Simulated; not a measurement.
## SiN, quartet along the distance Si1-N2

Starting geometry (PBE0/def2-TZVP stationary point for this spin):

| atom | x (Å) | y (Å) | z (Å) |
| --- | --- | --- | --- |
| Si | 0.0000 | 0.0000 | 0.0000 |
| N | 0.0000 | 0.0000 | 1.8891 |

From there N2 moves along the line of the two atoms named below, all else staying in place; atoms are numbered as listed. Energies are in kJ/mol, counted from the starting geometry at the same level.

Basis cc-pVDZ. Correlated methods freeze the noble-gas cores. Active spaces: valence = (9e, 8o) chosen from the atoms' valence shells.

For open shells CISD and CISDTQ are restricted-active-space CI with the open shells as a complete middle space. Runs in a small pair space aren't shown, since their orbitals change along the scan. The reference follows the lowest state, whose symmetry changes from Σ⁺ or Δ to Π between 1.889 and 2.033, from Π to Σ⁺ or Δ between 2.552 and 3.468, from Σ⁺ or Δ to Π between 3.468 and 5.092.

Full CI is exact within this basis and frozen core; it isn't the basis-set limit.

```json
{"distance Si1-N2 (Å)": "1.729", "full CI": "3.7", "unpaired electrons (full CI)": "3.66", "error CISDTQ": "-0.3", "error CASSCF (valence space)": "2.5", "error NEVPT2 (valence space)": "0.4", "error MRCISD (valence space)": "0.5", "error MRCISD+Q (valence space)": "1.2", "error MRCISD+Q(relaxed) (valence space)": "0.7"}
{"distance Si1-N2 (Å)": "1.889", "full CI": "0.0", "unpaired electrons (full CI)": "3.75", "error CISDTQ": "0.0", "error CASSCF (valence space)": "0.0", "error NEVPT2 (valence space)": "0.0", "error MRCISD (valence space)": "0.0", "error MRCISD+Q (valence space)": "0.0", "error MRCISD+Q(relaxed) (valence space)": "0.0"}
{"distance Si1-N2 (Å)": "2.033", "full CI": "12.9", "unpaired electrons (full CI)": "3.11", "error CISDTQ": "-3.5", "error CASSCF (valence space)": "-10.5", "error NEVPT2 (valence space)": "-1.8", "error MRCISD (valence space)": "-3.8", "error MRCISD+Q (valence space)": "-2.7", "error MRCISD+Q(relaxed) (valence space)": "-0.7"}
{"distance Si1-N2 (Å)": "2.552", "full CI": "80.8", "unpaired electrons (full CI)": "3.53", "error CISDTQ": "-2.1", "error CASSCF (valence space)": "-16.4", "error NEVPT2 (valence space)": "1.1", "error MRCISD (valence space)": "-4.0", "error MRCISD+Q (valence space)": "-3.6", "error MRCISD+Q(relaxed) (valence space)": "-1.6"}
{"distance Si1-N2 (Å)": "3.468", "full CI": "114.7", "unpaired electrons (full CI)": "5.03", "error CISDTQ": "1.3", "error CASSCF (valence space)": "-35.8", "error NEVPT2 (valence space)": "4.8", "error MRCISD (valence space)": "-7.7", "error MRCISD+Q (valence space)": "-5.9", "error MRCISD+Q(relaxed) (valence space)": "-3.0"}
{"distance Si1-N2 (Å)": "5.092", "full CI": "117.6", "unpaired electrons (full CI)": "5.04", "error CISDTQ": "1.4", "error CASSCF (valence space)": "-37.5", "error NEVPT2 (valence space)": "0.0", "error MRCISD (valence space)": "-9.8", "error MRCISD+Q (valence space)": "-8.0", "error MRCISD+Q(relaxed) (valence space)": "-3.5"}
```

Unpaired electrons are Σ n²(2−n)² over natural occupations. Errors are those of relative energies. In total energy the starting point itself misses full CI by: CISDTQ 5.2, CASSCF (valence space) 420.7, NEVPT2 (valence space) 88.5, MRCISD (valence space) 32.1, MRCISD+Q (valence space) 3.9, MRCISD+Q(relaxed) (valence space) -1.6 kJ/mol.

Spread of the error over the points with a reference, to 5.092 Å (largest less smallest): MRCISD+Q(relaxed) (valence space) 4.2, CISDTQ 5.0, NEVPT2 (valence space) 6.6, MRCISD+Q (valence space) 9.2, MRCISD (valence space) 10.3, CASSCF (valence space) 40.0 kJ/mol.

Going outwards, the relative energy of CASSCF (valence space) first misses by more than 4.2 kJ/mol (1 kcal/mol) at 2.033 Å.

Going outwards, the relative energy of MRCISD (valence space) first misses by more than 4.2 kJ/mol (1 kcal/mol) at 3.468 Å.

Going outwards, the relative energy of MRCISD+Q (valence space) first misses by more than 4.2 kJ/mol (1 kcal/mol) at 3.468 Å.

CASSCF lacks dynamic correlation, of which the bound molecule has more, so its curve rises 37.5 kJ/mol too little out to 5.092 Å. MRCISD+Q(relaxed) (valence space) stays parallel to the reference within 4.2 kJ/mol over the points shown.

Cost: 147 timed runs behind this (inputs of 2 atoms; 1 unconverged or failed) lasted 0.77 s to 5.5 min of wall time each (median 3.5 s), on 1 to 2 threads of AMD EPYC 7R13, plus one NVIDIA H100 GPU for 27 of the runs. Among them: PBE/cc-pVDZ (6 runs), 1.8 to 5.5 s each on one thread; PBE0/cc-pVDZ (6 runs), 0.8 to 6.5 s each on one thread. Launch command of the longest: `dft run in.yaml --threads 2 --pin off --events-out ev --progress --plain --max-ram 49920MiB --backend cuda --devices 0, --max-vram 37GiB`. Each time covers all that its run computed. The hosts and some GPUs were shared with other jobs. The program was a development build.
